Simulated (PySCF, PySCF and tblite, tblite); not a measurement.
# C₄H₈O: conformers and averaged spectra, part 3 of 3

PySCF and tblite. Atoms count from 0. Earlier steps stand in the parts before.

## 10. Shieldings, conformer 2: OLYP/pcSseg-1 in cyclohexane

What the job is given:

```
{"job": {"xc": "OLYP", "basis": "pcSseg-1", "solvent": "cyclohexane", "kind": "nmr", "pop": false}, "charge": 0, "multiplicity": 1}
C     -2.192144    -0.176140    -0.008276
C     -1.089827     0.549126    -0.015978
C      0.223744     0.087060    -0.558054
C      1.300134     0.074068     0.536212
O      2.571990    -0.269994     0.043638
H     -2.217294    -1.174709    -0.413807
H     -3.118486     0.195937     0.394792
H     -1.090395     1.548911     0.398258
H      0.553181     0.763681    -1.351670
H      0.122331    -0.915793    -0.981723
H      1.414044     1.073372     0.962687
H      0.996467    -0.612995     1.339898
H      2.521869    -1.142035    -0.363705
```

The log of the run:

```text
coarse grid: 10392 points
cycle   1  E = -232.1479358615  dE =  3.818e-01  |g| = 7.596e-01  |ddm| = 3.067e+00
cycle   2  E = -231.9584182043  dE =  1.895e-01  |g| = 1.236e+00  |ddm| = 2.005e+00
cycle   3  E = -232.2675940207  dE = -3.092e-01  |g| = 1.344e-01  |ddm| = 1.434e+00
cycle   4  E = -232.2711319723  dE = -3.538e-03  |g| = 4.573e-02  |ddm| = 1.526e-01
cycle   5  E = -232.2715942162  dE = -4.622e-04  |g| = 1.431e-02  |ddm| = 4.754e-02
cycle   6  E = -232.2716254708  dE = -3.125e-05  |g| = 9.083e-03  |ddm| = 1.709e-02
cycle   7  E = -232.2716476226  dE = -2.215e-05  |g| = 8.882e-04  |ddm| = 7.111e-03
cycle   8  E = -232.2716477767  dE = -1.541e-07  |g| = 4.205e-04  |ddm| = 1.091e-03
final grid: 99016 points
cycle   9  E = -232.3120560056  dE = -4.389e-05  |g| = 1.850e-02  |ddm| = 3.752e-02
cycle  10  E = -232.3118986924  dE =  1.573e-04  |g| = 3.407e-02  |ddm| = 4.075e-02
cycle  11  E = -232.3121219194  dE = -2.232e-04  |g| = 2.813e-03  |ddm| = 2.718e-02
cycle  12  E = -232.3121238315  dE = -1.912e-06  |g| = 7.296e-04  |ddm| = 2.566e-03
cycle  13  E = -232.3121239460  dE = -1.145e-07  |g| = 3.200e-04  |ddm| = 8.070e-04
cycle  14  E = -232.3121239727  dE = -2.665e-08  |g| = 3.104e-05  |ddm| = 2.810e-04
cycle  15  E = -232.3121239729  dE = -2.045e-10  |g| = 8.336e-06  |ddm| = 3.783e-05
converged SCF energy = -232.3121239729

GIAO shielding tensors (ppm)
atom      isotropic    diamagn.    paramagn.     s11        s22        s33       span
  0 C       68.113     252.707    -184.594    -34.794     85.983    153.150    187.943
  1 C       45.885     255.000    -209.115    -66.841     49.866    154.632    221.473
  2 C      135.105     248.086    -112.980    111.671    135.016    158.630     46.959
  3 C      112.484     245.100    -132.616     81.693    101.485    154.274     72.580
  4 O      280.695     385.779    -105.084    248.142    282.534    311.409     63.267
  5 H       26.401      31.947      -5.547     23.362     26.045     29.794      6.432
  6 H       26.545      29.364      -2.819     23.820     25.714     30.103      6.283
  7 H       25.690      32.046      -6.356     23.581     25.067     28.421      4.839
  8 H       28.966      30.667      -1.701     26.478     28.186     32.235      5.757
  9 H       29.683      33.091      -3.409     27.250     29.909     31.888      4.638
 10 H       27.825      30.017      -2.191     23.780     28.405     31.292      7.512
 11 H       27.726      30.922      -3.196     23.395     28.478     31.304      7.908
 12 H       31.418      31.786      -0.368     23.216     29.526     41.512     18.296
```

It took 7 s on 1 thread of AMD EPYC 7B13, shared host.

Key values: HOMO -5.81 eV, LUMO -0.43 eV; dipole 1.35 D.

## 11. Shieldings, conformer 3: OLYP/pcSseg-1 in cyclohexane

What the job is given:

```
{"job": {"xc": "OLYP", "basis": "pcSseg-1", "solvent": "cyclohexane", "kind": "nmr", "pop": false}, "charge": 0, "multiplicity": 1}
C      2.008057    -0.299166     0.229781
C      0.842150    -0.595077    -0.312873
C     -0.084358     0.409097    -0.922925
C     -1.365271     0.583622    -0.088525
O     -2.196934    -0.549519    -0.098419
H      2.381837     0.711538     0.249858
H      2.642420    -1.050531     0.668424
H      0.498848    -1.622758    -0.326766
H     -0.371570     0.083045    -1.925602
H      0.411712     1.377679    -0.995768
H     -1.092367     0.855216     0.942059
H     -1.970353     1.389556    -0.510618
H     -1.708559    -1.292215     0.273394
```

The log of the run:

```text
coarse grid: 10392 points
cycle   1  E = -232.1462341305  dE =  3.839e-01  |g| = 7.623e-01  |ddm| = 3.068e+00
cycle   2  E = -231.9368618485  dE =  2.094e-01  |g| = 1.271e+00  |ddm| = 2.039e+00
cycle   3  E = -232.2663880115  dE = -3.295e-01  |g| = 1.413e-01  |ddm| = 1.496e+00
cycle   4  E = -232.2702796269  dE = -3.892e-03  |g| = 4.880e-02  |ddm| = 1.541e-01
cycle   5  E = -232.2708163865  dE = -5.368e-04  |g| = 1.385e-02  |ddm| = 5.044e-02
cycle   6  E = -232.2708368455  dE = -2.046e-05  |g| = 9.992e-03  |ddm| = 1.743e-02
cycle   7  E = -232.2708638420  dE = -2.700e-05  |g| = 1.114e-03  |ddm| = 7.976e-03
cycle   8  E = -232.2708641034  dE = -2.614e-07  |g| = 4.363e-04  |ddm| = 1.106e-03
final grid: 99016 points
cycle   9  E = -232.3112517414  dE = -4.134e-05  |g| = 1.841e-02  |ddm| = 3.744e-02
cycle  10  E = -232.3111035433  dE =  1.482e-04  |g| = 3.352e-02  |ddm| = 3.769e-02
cycle  11  E = -232.3113166165  dE = -2.131e-04  |g| = 2.541e-03  |ddm| = 2.487e-02
cycle  12  E = -232.3113181588  dE = -1.542e-06  |g| = 6.560e-04  |ddm| = 2.382e-03
cycle  13  E = -232.3113182423  dE = -8.355e-08  |g| = 3.444e-04  |ddm| = 7.519e-04
cycle  14  E = -232.3113182736  dE = -3.130e-08  |g| = 3.493e-05  |ddm| = 3.022e-04
cycle  15  E = -232.3113182739  dE = -2.744e-10  |g| = 6.530e-06  |ddm| = 4.217e-05
converged SCF energy = -232.3113182739

GIAO shielding tensors (ppm)
atom      isotropic    diamagn.    paramagn.     s11        s22        s33       span
  0 C       66.944     252.761    -185.817    -35.151     82.619    153.365    188.515
  1 C       44.280     255.918    -211.638    -75.522     45.182    163.181    238.703
  2 C      138.100     248.108    -110.008    126.833    139.354    148.112     21.279
  3 C      111.166     244.839    -133.674     84.663    105.515    143.319     58.657
  4 O      289.877     388.543     -98.665    277.030    290.215    302.387     25.357
  5 H       26.381      31.740      -5.359     23.198     26.045     29.900      6.702
  6 H       26.350      29.978      -3.628     23.640     25.613     29.797      6.157
  7 H       25.258      32.966      -7.708     22.607     24.346     28.821      6.214
  8 H       29.117      30.095      -0.978     26.525     27.772     33.053      6.528
  9 H       29.678      32.048      -2.370     26.194     29.086     33.753      7.560
 10 H       27.685      30.977      -3.292     23.073     27.889     32.093      9.020
 11 H       27.624      29.014      -1.390     23.207     28.014     31.649      8.442
 12 H       30.723      33.337      -2.614     21.581     29.747     40.842     19.260
```

Run time: 7.2 s. Hardware: 1 thread of AMD EPYC 7B13, shared host.

Key values: HOMO -5.84 eV, LUMO -0.60 eV; dipole 1.37 D.

## 12. Shieldings, conformer 4: OLYP/pcSseg-1 in cyclohexane

What the job is given:

```
{"job": {"xc": "OLYP", "basis": "pcSseg-1", "solvent": "cyclohexane", "kind": "nmr", "pop": false}, "charge": 0, "multiplicity": 1}
C      2.124633    -0.478274    -0.166209
C      0.914960    -0.389604     0.351869
C     -0.065277     0.695039     0.033425
C     -1.400499     0.113192    -0.451909
O     -2.050814    -0.666393     0.520794
H      2.499581     0.255886    -0.861237
H      2.795624    -1.281837     0.084947
H      0.554692    -1.140022     1.042903
H      0.335987     1.355559    -0.736515
H     -0.251548     1.291871     0.933752
H     -2.054296     0.933655    -0.785200
H     -1.229544    -0.557851    -1.296718
H     -2.177887    -0.130737     1.312370
```

The log of the run:

```text
coarse grid: 10392 points
cycle   1  E = -232.1459732550  dE =  3.864e-01  |g| = 7.647e-01  |ddm| = 3.064e+00
cycle   2  E = -231.9307010629  dE =  2.153e-01  |g| = 1.281e+00  |ddm| = 2.077e+00
cycle   3  E = -232.2676339863  dE = -3.369e-01  |g| = 1.372e-01  |ddm| = 1.533e+00
cycle   4  E = -232.2712550422  dE = -3.621e-03  |g| = 4.833e-02  |ddm| = 1.521e-01
cycle   5  E = -232.2718074814  dE = -5.524e-04  |g| = 8.127e-03  |ddm| = 4.708e-02
cycle   6  E = -232.2718205937  dE = -1.311e-05  |g| = 2.466e-03  |ddm| = 8.130e-03
cycle   7  E = -232.2718217647  dE = -1.171e-06  |g| = 1.102e-03  |ddm| = 2.743e-03
final grid: 99016 points
cycle   8  E = -232.3115690075  dE = -4.137e-05  |g| = 1.822e-02  |ddm| = 3.942e-02
cycle   9  E = -232.3114335863  dE =  1.354e-04  |g| = 3.251e-02  |ddm| = 3.716e-02
cycle  10  E = -232.3116331697  dE = -1.996e-04  |g| = 2.160e-03  |ddm| = 2.414e-02
cycle  11  E = -232.3116342760  dE = -1.106e-06  |g| = 2.495e-04  |ddm| = 2.128e-03
cycle  12  E = -232.3116342868  dE = -1.074e-08  |g| = 1.208e-04  |ddm| = 2.676e-04
cycle  13  E = -232.3116342896  dE = -2.864e-09  |g| = 6.321e-05  |ddm| = 1.364e-04
cycle  14  E = -232.3116342907  dE = -1.070e-09  |g| = 6.209e-06  |ddm| = 5.304e-05
cycle  15  E = -232.3116342907  dE = -8.129e-12  |g| = 2.571e-06  |ddm| = 8.576e-06
converged SCF energy = -232.3116342907

GIAO shielding tensors (ppm)
atom      isotropic    diamagn.    paramagn.     s11        s22        s33       span
  0 C       69.960     252.393    -182.433    -30.938     87.281    153.537    184.474
  1 C       42.587     254.760    -212.174    -75.945     41.489    162.217    238.161
  2 C      136.176     248.055    -111.879    125.225    134.872    148.430     23.206
  3 C      112.683     243.168    -130.485     85.082    105.392    147.575     62.493
  4 O      284.071     388.520    -104.449    231.067    278.007    343.141    112.075
  5 H       26.470      31.513      -5.043     23.407     26.085     29.919      6.512
  6 H       26.480      29.641      -3.161     23.822     25.612     30.006      6.184
  7 H       25.019      32.406      -7.387     22.276     23.512     29.270      6.994
  8 H       29.558      32.175      -2.617     26.565     28.882     33.226      6.660
  9 H       29.347      31.288      -1.942     26.675     28.329     33.037      6.362
 10 H       27.226      28.994      -1.768     21.975     27.584     32.120     10.145
 11 H       28.018      29.740      -1.723     24.058     28.076     31.918      7.860
 12 H       31.784      32.249      -0.465     24.003     29.229     42.121     18.118
```

Wall time 7.3 s (1 thread of AMD EPYC 7B13, shared host).

This run: HOMO -5.80 eV, LUMO -0.38 eV; dipole 1.72 D.

## 13. Averages: properties at OLYP/pcSseg-1 in cyclohexane

What the job is given:

```
{"job": {"study": "conf", "smiles": "C=CCCO", "search": {"seed": 1746, "n_embed": 150, "ff_keep": 22, "window": 1.0, "nmax": 10, "temps": [180, 200, 220, 298.15, 800], "t_ref": 298.15, "order": 0.0005, "w0": 200.0}, "level": {"nmr": {"xc": "OLYP", "basis": "pcSseg-1", "solvent": "cyclohexane"}, "change": "OLYP/pcSseg-1; solvent cyclohexane", "top": 4}, "kind": "conf"}, "charge": 0, "multiplicity": 1}
C      1.815272     0.589662    -0.276233
C      0.942835     0.021484     0.536396
C     -0.141823    -0.907278     0.089781
C     -1.494965    -0.178361     0.097947
O     -1.558640     0.838879    -0.869177
H      1.827216     0.375118    -1.332866
H      2.564450     1.277705     0.077599
H      0.947844     0.255459     1.593613
H     -0.203926    -1.764984     0.761657
H      0.057178    -1.262252    -0.922679
H     -2.300445    -0.873412    -0.149385
H     -1.684441     0.233797     1.101148
H     -0.774945     1.394669    -0.773512
```

The log of the run:

```text
conformer  sym    E(xTB)   E(DFT)   G(298.15 K)  weight  dipole/D
    1     C1      0.000    0.000    0.000   0.8497    1.642
    2     C1      0.609    1.749    1.715   0.0470    1.354
    3     C1      0.909    1.674    1.660   0.0516    1.366
    4     C1      0.968    1.719    1.658   0.0517    1.724

mean shielding (ppm) by class
class atoms           180 K      200 K      220 K   298.15 K      800 K
  0 C  0             65.638     65.681     65.733     65.983     66.981
  1 C  1             44.165     44.165     44.166      44.17     44.197
  2 C  2             139.06     139.02    138.971    138.733     137.78
  3 C  3             117.73    117.642    117.535    117.012    114.909
  4 O  4            294.158    294.015    293.841    292.991     289.58
  5 H  5             26.353     26.354     26.355     26.361     26.385
  6 H  6             26.321     26.323     26.325     26.338     26.388
  7 H  7              25.61     25.606       25.6     25.572     25.463
  8 H  8,9           29.341     29.342     29.343     29.348     29.367
  9 H  10,11         27.828     27.825     27.823     27.809     27.755
 10 H  12            30.413     30.427     30.444     30.527     30.856
```

Wall time 29 s (1 thread of AMD EPYC 7B13, shared host). This counts the runs that the step sums up.

Against the first level, at 298 K (shieldings, ppm; largest changes first):

```tsv
atoms	PBE0/pcSseg-1 in dimethylsulfoxide	OLYP/pcSseg-1 in cyclohexane	change
O4	309.3	293.0	-16.3
C2	143.6	138.7	-4.8
C3	121.2	117.0	-4.2
C1	40.7	44.2	+3.5
C0	62.6	66.0	+3.4
H12	30.24	30.53	+0.29
H7	25.30	25.57	+0.27
H5	26.12	26.36	+0.24
H6	26.17	26.34	+0.17
H8, H9	29.32	29.35	+0.03
```

Weights: from PBE0/pcSseg-1 in dimethylsulfoxide energies 1: 61 %, 2: 14 %, 3: 8 %, 4: 17 %; from OLYP/pcSseg-1 in cyclohexane energies 1: 85 %, 2: 5 %, 3: 5 %, 4: 5 % (with a dispersion term where the level has one and the same thermal terms, so they don't follow from the SCF energies alone). Times: 38 s and 29 s.

## 14. Results

This closing draws on all 3 parts.

| quantity | value |
| --- | --- |
| conformers | 4; the first in weight is no. 1 (C1), 61 % at 298 K |
| root-mean-square dipole | 1.96 D |
| averaged 13C shifts (PBE0/pcSseg-1 in dimethylsulfoxide) | 147.2, 125.2, 66.6, 44.3 ppm |
| averaged 1H shifts (PBE0/pcSseg-1 in dimethylsulfoxide) | 6.39, 5.57, 5.52, 3.87, 2.37, 1.45 ppm |

At 298 K conformer 1 holds 61 % of the ensemble (80 % at 180 K, 37 % at 800 K). Among conformers over 5 %, H12 differs by 0.88 ppm, while the average moves by 0.20 ppm from 180 to 800 K. Protons on O, N, S or Se exchange and bind to solvent, so their values hold for the lone molecule only. Going from PBE0/pcSseg-1 in dimethylsulfoxide to OLYP/pcSseg-1 in cyclohexane moves O4 most, by 16.3 ppm of raw shielding; the energies behind both averages, dispersion terms included where typed, rank the same conformer first.
